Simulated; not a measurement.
The input, for the program:

```yaml
crystal:
  periodic: [false, false, false]
  atoms:
    - {symbol: P, position_ang: [0.000000, 0.000000, 0.000000]}
    - {symbol: H, position_ang: [0.807173, 0.810283, 0.808501]}
    - {symbol: H, position_ang: [-0.810979, -0.806178, 0.808796]}
    - {symbol: H, position_ang: [-0.806323, 0.807018, -0.812604]}
    - {symbol: H, position_ang: [0.810129, -0.811123, -0.804693]}
basis:
  gaussian: {orbitals: 6-31G}
total_charge: 1
magnetization: {spin_polarized: true, initial_magnetization: 1}
correlation: {method: mp2, electrons: valence}
```

```sh
$ dft run in.yaml --threads 1 --pin off --events-out ev --progress --plain --max-ram 2393MiB
```

(1) What does the program do with this input?

Answers

(1) Refused. The input was made wrong on purpose (multiplicity of wrong parity), so the run isn't a sound calculation of what was asked.
```
Error: a molecule whose nuclei and cores have a total charge of 19 cannot have a net charge of 1 together with 1 unpaired electrons
```

Time and hardware: the MP2/6-31G run behind this (5 atoms in its input) lasted 0.03 s of wall time on one thread of Arm Neoverse V1. The host was shared, so the time is rough. The program was a development build.
